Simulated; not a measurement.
bcc W was calculated with PBE (plane waves, PAW).

A relaxed, unreconstructed slab of the (310) face has 10 atoms, two equal faces of 16.027 Å² each and an energy of -103840.7256 eV. A bulk cell of 10 atoms with the same orientation and in-plane k mesh has -103848.2436 eV. Energies are extrapolated to zero smearing.

Numerical settings: plane-wave cutoff 500 eV, 18×18×1 k mesh (along the axes of the cell as run), Fermi–Dirac smearing 0.1 eV, scalar-relativistic PAW data made under PBE.

Worked out: γ = (E_slab − N E_bulk per atom)/2A = [-103840.7256 − 10 × (-103848.2436/10)]/(2 × 16.027) = 0.2345 eV/Å². With 16.022 J/m² per eV/Å² this is 3.76 J/m², or 3.76 eV per surface cell and face.
